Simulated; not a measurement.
Program: an electronic-structure code.

Input file:

```yaml
crystal:
  periodic: [false, false, false]
  atoms:
    - { symbol: B, position_ang: [-0.013491, -0.443508, -0.129262] }
    - { symbol: H, position_ang: [-0.139697, -0.648661, 1.041063] }
    - { symbol: H, position_ang: [1.033535, -0.148846, -0.605486] }
    - { symbol: O, position_ang: [-1.055459, -0.5675, -0.966166] }
    - { symbol: H, position_ang: [-1.871332, -0.794242, -0.521334] }
    - { symbol: Cl, position_ang: [-0.502494, 2.614943, 1.199872] }
    - { symbol: H, position_ang: [0.136509, -0.343508, -0.129262] }
basis:
  gaussian: { orbitals: "6-31G*" }
hamiltonian:
  xc: { name: BHLYP }
  dispersion: d4
neb:
  order_check: false
  images: 7
  f_tol: 0.03
  max_iterations: 8
  final_atoms:
    - { symbol: B, position_ang: [-0.30192944, 0.57941229, -0.59613468] }
    - { symbol: H, position_ang: [0.14633319, -0.24224792, 2.62349427] }
    - { symbol: H, position_ang: [0.76529787, 0.09159657, -0.75913481] }
    - { symbol: O, position_ang: [-1.44029362, -0.11956953, -0.62816599] }
    - { symbol: H, position_ang: [-1.2954339, -1.05118647, -0.7932141] }
    - { symbol: Cl, position_ang: [-0.40389247, 2.31109861, -0.30253645] }
    - { symbol: H, position_ang: [0.22271737, 0.48519645, 2.53889377] }
  initial_path: idpp
```

Command:

```bash
$ dft run input.yaml --threads 1 --pin off --max-ram 2048MiB --backend cpu --events-out ev --progress --plain --runs-dir out
```

Question: What happens when this is run, and what is wrong with the input?

Answer: The last atom was typed 0.18 Å from the first. The program accepted the input, but its numbers aren't properties of this system. It did not converge within its limit.

```
WARN: NEB end point (image 0): max|allowed force component| = 1.389e3 eV/Å (the criterion of neb.relax_end_points is 1.000e-2). That is over neb.f_tol: it is no minimum, so the barrier can be far off. Relax it first
NEB end point (image 8): max|allowed force component| = 2.925e-2 eV/Å (the criterion of neb.relax_end_points is 1.000e-2)
NEB iter   1: max|band force component| = 5.702e1 eV/Å  barrier→ = 0.0000 eV  barrier← = 201.9175 eV  Δτ_max = 0.2000 Å  (257 SCF iters)
NEB iter   2: max|band force component| = 4.741e0 eV/Å  barrier→ = 0.0000 eV  barrier← = 201.9175 eV  Δτ_max = 0.2000 Å  (236 SCF iters)
NEB iter   3: max|band force component| = 4.549e0 eV/Å  barrier→ = 0.0000 eV  barrier← = 201.9175 eV  Δτ_max = 0.1020 Å  (217 SCF iters)
NEB iter   4: max|band force component| = 4.334e0 eV/Å  barrier→ = 0.0000 eV  barrier← = 201.9175 eV  Δτ_max = 0.1031 Å  (209 SCF iters)
NEB iter   5: max|band force component| = 4.675e0 eV/Å  barrier→ = 0.0000 eV  barrier← = 201.9175 eV  Δτ_max = 0.1988 Å  (209 SCF iters)
NEB iter   6: max|band force component| = 8.198e0 eV/Å  barrier→ = 0.0000 eV  barrier← = 201.9175 eV  Δτ_max = 0.1960 Å  (217 SCF iters)
NEB iter   7: max|band force component| = 7.339e0 eV/Å  barrier→ = 0.0000 eV  barrier← = 201.9175 eV  Δτ_max = 0.2000 Å  (206 SCF iters)
NEB iter   8: max|band force component| = 3.950e0 eV/Å  barrier→ = 0.0000 eV  barrier← = 201.9175 eV  Δτ_max = 0.2000 Å  (205 SCF iters)
Error: NEB band did not converge after 8 iterations: max|band force component| = 3.95e0 eV/Å (threshold 3.0e-2); raise `neb.max_iterations` in a new run, which can start from the last band evaluated (`neb.initial_path`, with `crystal.atoms` and `neb.final_atoms` set to its first and last images), …
```

The BHLYP-D4/6-31G* path search behind this (7 atoms in its input) lasted 81 s of wall time on one thread of Arm Neoverse V2, with a peak memory of 0.1 GiB. The host was shared, so the time is rough. The program was a development build.
